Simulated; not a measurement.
in.yaml

```yaml
crystal:
  periodic: [false, false, false]
  atoms:
    - {symbol: Be, position_ang: [0.000000, 0.000000, 0.000000]}
    - {symbol: Be, position_ang: [0.000000, 0.000000, 2.172800]}
basis:
  gaussian: {orbitals: aug-cc-pVDZ}
total_charge: -1
magnetization: {spin_polarized: true, initial_magnetization: 3}
correlation: {method: ccsdt_q, electrons: outside_noble_gas}
accuracy: high
output: {forces: true}
```

```sh
$ dft run in.yaml --threads 1 --pin off --events-out ev --progress --plain --max-ram 2393MiB
```

Log:

```
826 factors; integrals over basis functions are off by at most 2.3e-9 eV
mean field evaluation 1: about -785.7544 eV, gradient 1.0e1 eV
mean field evaluation 2: about -785.8569 eV, gradient 1.0e1 eV
mean field evaluation 4: about -792.4017 eV, gradient 5.3e0 eV
mean field evaluation 8: about -793.2000 eV, gradient 3.9e-1 eV
mean field evaluation 16: about -793.2099 eV, gradient 1.5e-8 eV
mean field evaluation 32: about -793.2099 eV, gradient 8.5e-3 eV
mean field evaluation 64: about -793.1904 eV, gradient 5.9e-1 eV
mean field evaluation 96: about -792.1642 eV, gradient 2.9e-1 eV
mean field evaluation 128: about -792.4564 eV, gradient 1.7e-8 eV
mean field evaluation 160: about -793.2001 eV, gradient 1.7e-1 eV
...
cycle  24  -2.03441659 eV  change    2.1e-8 eV  update   4.3e-8
cycle  25  -2.03441659 eV  change   8.3e-10 eV  update   3.5e-8
cycle  26  -2.03441660 eV  change   -1.1e-8 eV  update   3.3e-8
cycle  27  -2.03441660 eV  change  -5.9e-10 eV  update   1.8e-8
cycle  28  -2.03441661 eV  change   -2.9e-9 eV  update   8.8e-9
cycle  29  -2.03441661 eV  change   -1.0e-9 eV  update   4.9e-9
cycle  30  -2.03441661 eV  change  -7.9e-10 eV  update   3.3e-9
cycle  31  -2.03441661 eV  change  -8.0e-10 eV  update   1.2e-9
cycle  32  -2.03441661 eV  change  -5.3e-10 eV  update  6.4e-10
cycle  33  -2.03441661 eV  change  -3.1e-10 eV  update  3.9e-10
perturbative correction -0.00586205 eV, -0.0002154264 hartree
the calculation of the forces begins
Total energy: -795.25022038 eV, -29.2249065592 hartree
Atom 0 at     0.000000     0.000000     0.000000 Å, force     0.000000     0.000000     0.533136 eV/Å
Atom 1 at     0.000000     0.000000     2.172800 Å, force    -0.000000    -0.000000    -0.533136 eV/Å
Dipole moment:    -0.000000     0.000000    -0.000000 e Å
```

Forces (eV/Å):
```
Be   0.000  0.000  0.533
Be   0.000  0.000 -0.533
```

Ran on 1 thread of Arm Neoverse V1, shared host: 2 min wall, 1.6 GiB peak host memory.
